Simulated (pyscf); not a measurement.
**Routes from `[NH2][SiH]` [singlet] + `[FH]`**

Candidate steps break at most two bonds and form at most two, except the multi-bond step (row 2), which breaks three (N–H, Si–H and H–F) and forms two. Each was searched with GFN2-xTB (tblite) first. Optimised with ωB97X-D3(BJ)/def2-SVP in PySCF. Energies: ωB97M-D3(BJ)/def2-TZVP, eV, from the separated reactants, singlet surface; ΔG‡ with ideal gas, 1 atm, RRHO with modes under 100 cm⁻¹ raised to 100, one conformer, R ln 2 for chiral ones without a mode under 150 cm⁻¹.

```csv
products,type,ΔE‡,ΔE,ΔG‡ 298 K,ΔG‡ 900 K,ν‡ (cm⁻¹)
H₂N–Si:–F [singlet] + H₂,four-centre exchange,0.33,-1.71,0.67,1.50,1071i
HN=Si: [singlet] + HF + H₂,multi-bond step,1.34,+0.91,1.58,2.43,1248i
H₂N–SiH: [singlet] + HF,four-centre exchange,1.72,0.00,2.02,2.86,1984i
HN=SiH–F + H₂,concerted two-bond exchange,2.92,-0.59,3.09,3.90,1291i
```

Row 2: On the reactant side the descent ends in a complex, 0.26 eV under the separated species and 1.67 eV under the saddle at ωB97X-D3(BJ)/def2-TZVP. On the product side the descent ends in a bound adduct, 0.37 eV under the separated species and 0.75 eV under the saddle at ωB97X-D3(BJ)/def2-TZVP. Row 3: On the reactant side the descent ends in a complex, 0.19 eV under the separated species and 1.93 eV under the saddle at ωB97X-D3(BJ)/def2-TZVP. On the product side the descent ends in a complex, 0.19 eV under the separated species and 1.93 eV under the saddle at ωB97X-D3(BJ)/def2-TZVP. Row 4: On the reactant side the descent ends in a complex (not fully relaxed), 0.20 eV under the separated species and 3.21 eV under the saddle at ωB97X-D3(BJ)/def2-TZVP. 

Plain bond fissions and candidates not yet searched are not listed, and one of them may be faster. Each barrier is that of the saddle found; lower ones may exist. A restricted solution here is unstable towards spin polarisation, so biradical character is likely and single-reference numbers are less safe.
